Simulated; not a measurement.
The same path of AlH$_{4}$PSi (7 atoms, charge 0, multiplicity 1) was run twice with different band settings. Lost on the way: Si2–H5. Made: P3–H5.

The calculation used UKS B3LYP-D4/def2-SVP.

Relaxed end points:

```xyz
7
Properties=species:S:1:pos:R:3
Al -1.163 -0.565 -0.547
Si 0.317 1.013 0.369
P 0.613 -1.297 0.782
H -2.310 -1.103 -1.486
H 1.456 1.716 -0.290
H -0.017 1.660 1.670
H 1.164 -1.493 -0.542
```

```xyz
7
Properties=species:S:1:pos:R:3
Al -1.292 -0.100 -0.571
Si 0.206 1.738 -0.420
P 0.963 -0.476 0.123
H -2.505 -1.072 -0.272
H 1.736 -0.602 1.310
H -0.956 1.270 0.651
H 1.910 -0.826 -0.866
```

Common settings: movable images 5; climbing image yes; spring 5.0 eV/Å²; optimiser quadratic models (default); start path through a guess of the saddle point; iteration limit 60; end points relaxed.

| run | force threshold |
| --- | --- |
| 1 | 0.05 eV/Å |
| 2 | 0.5 eV/Å |

(1) What does each run give, and how far can it be trusted?

## Answers

(1) Run 1: converged after 14 iterations, highest image 1.149 eV above the first end. Beside the main top the profile has a ripple of under 15 meV (maxima at images 2, 4), which may be a very shallow well or noise. A vibrational analysis at the climbing image gives one clearly imaginary mode, 735i cm⁻¹: a first-order saddle point.
Run 2: converged after 8 iterations, highest image 1.155 eV above the first end. The threshold of 0.5 eV/Å is loose, so the images may lie well off the minimum-energy path. The order of the stationary point at the top wasn't checked.
The orbitals were unrestricted but ended closed-shell.

Wall-clock times: B3LYP-D4/def2-SVP relaxation (2 runs, 7 atoms), 28 to 32 s each; B3LYP-D4/def2-SVP vibrational analysis, 43 s; B3LYP-D4/def2-SVP path search (2 runs, 7 atoms), 86 s to 2.1 min each. They ran on 2 threads of Intel Xeon Platinum 8488C (Sapphire Rapids). Launch command: `dft run input.yaml --threads 2 --pin off --max-ram 3072MiB --backend cpu --events-out ev --progress --plain --runs-dir out`. This isn't a like-for-like benchmark. The hosts were shared with other jobs. The program was a development build.
